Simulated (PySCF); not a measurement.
Molecule: Propionyl Chloride (CCC(=O)Cl, C3H5ClO).

Structure with atom numbers: `[CH3:1][CH2:2][C:3](=[O:4])[Cl:5]`; H(Xn) means a hydrogen on atom n.

Spin–spin couplings on one PBE0-D3(BJ)/def2-SVP geometry, PySCF 2.14, gas phase, non-relativistic, equivalent pairs averaged (without the spin–dipole term); isotopes 13C, 1H, 17O; basis pcJ-1.

**Question.** How do the couplings (Hz) change with the functional? Times are CPU seconds on 1 thread of an Intel Xeon Platinum 8488C, shared host; the GGAs took longer than the global hybrids here, which isn't the general rule, and the cause wasn't traced.

**Answer.** 
```tsv
functional	functions	1J(C2,H(C2))	1J(C1,H(C1))	1J(C2,C3)	1J(C1,C2)	1J(C3,O4)	2J(H(C2),H(C2))	2J(C3,H(C2))	core-s
HF	189	166.3	163.6	92.2	63.6	-13.3	-42.3	-30.1	9.2
LDA	189	103.4	103.1	39.3	22.7	35.4	-15.5	-5.0	10
PBE	189	124.1	123.9	50.1	31.9	34.5	-20.6	-7.0	14
KT2	189	130.8	130.2	38.7	23.2	42.1	-27.5	-8.5	14
PBE0	189	128.4	128.0	55.6	36.1	29.2	-23.1	-9.4	13
B97-2	189	121.8	122.3	55.0	35.8	28.3	-20.6	-8.7	13
CAM-B3LYP	189	133.7	133.2	57.4	37.7	28.3	-23.5	-9.0	17
```
